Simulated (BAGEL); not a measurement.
# ClF (chlorine monofluoride) at CASPT2(14,8)/cc-pVTZ (density fitting with cc-pvqz-jkfit)

Aim: the energy change on altering one bond length of ClF (chlorine monofluoride) at CASPT2(14,8)/cc-pVTZ (density fitting with cc-pvqz-jkfit), from 2 runs. 

Program for the calculation: BAGEL 1.2.2.

7 further runs of the same task are left out: 2 that didn't finish, 5 set aside as unsound or not needed.

## (1) The structure to begin with

ClF has 2 atoms, charge 0, and is taken as a singlet. SMILES: `FCl`. The shape is that of a PBE0-D4/def2-TZVP optimisation.

Bond lengths: F1–Cl2 1.620 Å.

## (2) A single-point energy at CASPT2(14,8)/cc-pVTZ (density fitting with cc-pvqz-jkfit)

The input, job.json:

```json
{ "bagel": [

{
  "title": "molecule",
  "basis": "cc-pvtz.json",
  "df_basis": "cc-pvqz-jkfit",
  "angstrom": true,
  "geometry": [
    { "atom": "F", "xyz": [    0.000000,    0.000000,    0.031290 ] },
    { "atom": "Cl", "xyz": [    0.000000,    0.000000,    1.650960 ] }
  ]
},
{ "title": "hf" },
{ "title": "casscf", "nstate": 1, "nact": 8, "nclosed": 6, "maxiter": 200, "natocc": true },
{ "title": "print", "file": "orbitals.molden", "orbitals": true },
{ "title": "smith", "method": "caspt2", "ms": true, "xms": true, "sssr": true, "shift": 0.0, "ncore": 6 }

]}
```

The basis set cc-pVTZ is read from a file made from the Basis Set Exchange's data (not shown).

Launch:

```
$ BAGEL_NUM_THREADS=1 BAGEL job.json > job.out
```

Log:

```text
* using 1 threads per process

  ===============================================================
  ===============================================================

  *** Geometry ***

  { "atom" : "F", "xyz" : [      0.000000,      0.000000,      0.059130 ] },
  { "atom" : "Cl", "xyz" : [      0.000000,      0.000000,      3.119862 ] },

  Number of auxiliary basis functions:      254

  Since a DF basis is specified, we compute 2- and 3-index integrals:
    o Being stored without compression. Storage requirement is 0.008 GB

  Number of basis functions:       64
  Number of electrons      :       26

    * METHOD: MOLECULE                             0.04

  *** RHF ***

  === Nuclear Repulsion ===
    49.9880304213

      * DIIS with orbital gradients will be used.

[... 6 lines left out ...]
    * SCF iteration converged.
[... 1 line left out ...]
    * Permanent dipole moment:
[... 22 lines left out ...]
    * Second-order optimization converged. *
[... 11 lines left out ...]
     * ci vector, state   0, <S^2> = 0.0000
       2222222.     0.9862660904
       222222.2    -0.1599275153

    * METHOD: CASSCF                               0.94

    * METHOD: PRINT                                0.01

  === SMITH program ===

    * freezing 6 orbitals

    * Approximate memory requirement for SMITH calulation per MPI process:
      o Storage requirement for T-amplitude, lambda, and residual is 0.00 GB
      o Storage requirement for MO integrals is 0.00 GB
    * Calculating and saving rdm4f

    * Zeroth order energy : state  0      -11.8134894078

    * CASPT2 iteration is performed using redundant basis

      ---- iteration ----

        0    -0.40549695     0.01017883      0.09
        1    -0.40704475     0.00096837      0.09
        2    -0.40707713     0.00009146      0.10
        3    -0.40707728     0.00000873      0.10
        4    -0.40707728     0.00000117      0.10
        5    -0.40707728     0.00000015      0.10

      -------------------

    * CASPT2 energy : state  0     -559.3457484460
        reference weight              0.9098723803

    * METHOD: SMITH                                1.06

  ===============================================================
```

Wall time 2.3 s (1 thread of Arm Neoverse V2, shared host).

## (3) The distorted shape, same level

The input, calc.json:

```json
{ "bagel" : [

{
  "title" : "molecule",
  "basis" : "cc-pvtz.json",
  "df_basis" : "cc-pvqz-jkfit",
  "angstrom" : "true",
  "geometry" : [
    { "atom" : "F", "xyz" : [    0.000000,    0.000000,   -0.454640 ] },
    { "atom" : "Cl", "xyz" : [    0.000000,    0.000000,    1.650960 ] }
  ]
},
{
  "title" : "hf"
},
{
  "title" : "casscf",
  "nstate" : 1,
  "nact" : 8,
  "nclosed" : 6,
  "nspin" : 0,
  "maxiter" : 200,
  "natocc" : "true"
},
{
  "title" : "print",
  "file" : "orbitals.molden",
  "orbitals" : "true"
},
{
  "title" : "smith",
  "method" : "caspt2",
  "ms" : "true",
  "xms" : "true",
  "sssr" : "true",
  "shift" : 0.0,
  "ncore" : 6
}

]}
```

The basis set cc-pVTZ is read from a file made from the Basis Set Exchange's data (not shown).

Launch:

```
$ BAGEL_NUM_THREADS=1 BAGEL calc.json > calc.out
```

Log:

```text
* using 1 threads per process

  ===============================================================
  ===============================================================

  *** Geometry ***

  { "atom" : "F", "xyz" : [      0.000000,      0.000000,     -0.859145 ] },
  { "atom" : "Cl", "xyz" : [      0.000000,      0.000000,      3.119862 ] },

  Number of auxiliary basis functions:      254

  Since a DF basis is specified, we compute 2- and 3-index integrals:
    o Being stored without compression. Storage requirement is 0.008 GB

  Number of basis functions:       64
  Number of electrons      :       26

    * METHOD: MOLECULE                             0.04

  *** RHF ***

  === Nuclear Repulsion ===
    38.4518014972

      * DIIS with orbital gradients will be used.

[... 6 lines left out ...]
    * SCF iteration converged.
[... 1 line left out ...]
    * Permanent dipole moment:
[... 22 lines left out ...]
    * Second-order optimization converged. *
[... 11 lines left out ...]
     * ci vector, state   0, <S^2> = -0.0000
       2222222.     0.9250858770
       222222.2    -0.3771442323

    * METHOD: CASSCF                               0.88

    * METHOD: PRINT                                0.01

  === SMITH program ===

    * freezing 6 orbitals

    * Approximate memory requirement for SMITH calulation per MPI process:
      o Storage requirement for T-amplitude, lambda, and residual is 0.00 GB
      o Storage requirement for MO integrals is 0.00 GB
    * Calculating and saving rdm4f

    * Zeroth order energy : state  0      -11.2042849556

    * CASPT2 iteration is performed using redundant basis

      ---- iteration ----

        0    -0.39527061     0.00491240      0.09
        1    -0.39568342     0.00026414      0.09
        2    -0.39568660     0.00002090      0.09
        3    -0.39568661     0.00000117      0.09
        4    -0.39568661     0.00000010      0.09

      -------------------

    * CASPT2 energy : state  0     -559.3045676688
        reference weight              0.9070628183

    * METHOD: SMITH                                1.07

  ===============================================================
```

Wall time 2.3 s (1 thread of Arm Neoverse V2, shared host).

## (4) What came out

At CASPT2(14,8)/cc-pVTZ (density fitting with cc-pvqz-jkfit), 6 core orbitals frozen:

| quantity | value |
| --- | --- |
| first shape: total energy | -559.34575 Eh |
| distorted shape: total energy | -559.30457 Eh |
| energy change with the F1–Cl2 bond stretched from 1.620 to 2.106 Å | 1.121 eV |

With the F1–Cl2 bond stretched from 1.620 to 2.106 Å the energy rises by 1.12 eV (26 kcal/mol). The first shape isn't relaxed at this level, so the change isn't measured from a minimum.
